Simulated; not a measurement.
in.yaml

```yaml
crystal:
  periodic: [false, false, false]
  atoms:
    - {symbol: B, position_ang: [-0.617176, 0.000000, 0.494234]}
    - {symbol: Be, position_ang: [0.711864, 0.000000, -0.738626]}
    - {symbol: H, position_ang: [0.254813, 0.000000, 1.303120]}
basis:
  gaussian: {orbitals: 6-31G}
magnetization: {spin_polarized: false, initial_magnetization: 2}
correlation: {method: ccsdt_q, electrons: outside_noble_gas}
```

```sh
$ dft run in.yaml --threads 1 --pin off --events-out ev --progress --plain --max-ram 2393MiB
```

Q: Roughly how long does this take on 1 thread of Intel Xeon, shared host, and how much host memory?

A: 2.3 s wall and 0.11 GiB.

```
455 factors; integrals over basis functions are off by at most 1.9e-7 eV
mean field evaluation 1: about -1078.9778 eV, gradient 7.2e0 eV
mean field evaluation 2: about -1078.9791 eV, gradient 7.2e0 eV
mean field evaluation 4: about -1079.5771 eV, gradient 1.3e0 eV
mean field evaluation 8: about -1079.6266 eV, gradient 2.0e-1 eV
mean field evaluation 16: about -1079.6461 eV, gradient 6.2e-1 eV
mean field evaluation 32: about -1079.5979 eV, gradient 5.6e-1 eV
mean field evaluation 64: about -1080.0643 eV, gradient 1.9e0 eV
mean field evaluation 96: about -1073.1987 eV, gradient 1.3e0 eV
mean field evaluation 128: about -1077.3598 eV, gradient 9.3e-1 eV
mean field evaluation 160: about -1077.5153 eV, gradient 3.2e0 eV
...
cycle  17  -2.74576332 eV  change   -7.9e-6 eV  update   1.3e-5
cycle  18  -2.74576787 eV  change   -4.6e-6 eV  update   9.3e-6
cycle  19  -2.74576396 eV  change    3.9e-6 eV  update   7.3e-6
cycle  20  -2.74576084 eV  change    3.1e-6 eV  update   4.9e-6
cycle  21  -2.74576278 eV  change   -1.9e-6 eV  update   3.1e-6
cycle  22  -2.74576572 eV  change   -2.9e-6 eV  update   1.9e-6
cycle  23  -2.74576573 eV  change   -9.3e-9 eV  update   1.1e-6
cycle  24  -2.74576544 eV  change    2.8e-7 eV  update   6.3e-7
cycle  25  -2.74576479 eV  change    6.5e-7 eV  update   3.4e-7
cycle  26  -2.74576461 eV  change    1.8e-7 eV  update   1.9e-7
perturbative correction -0.00868987 eV, -0.0003193468 hartree
Total energy: -1082.38229106 eV, -39.7768155314 hartree
```

For the same geometry and basis full CI lies 0.6 meV lower.
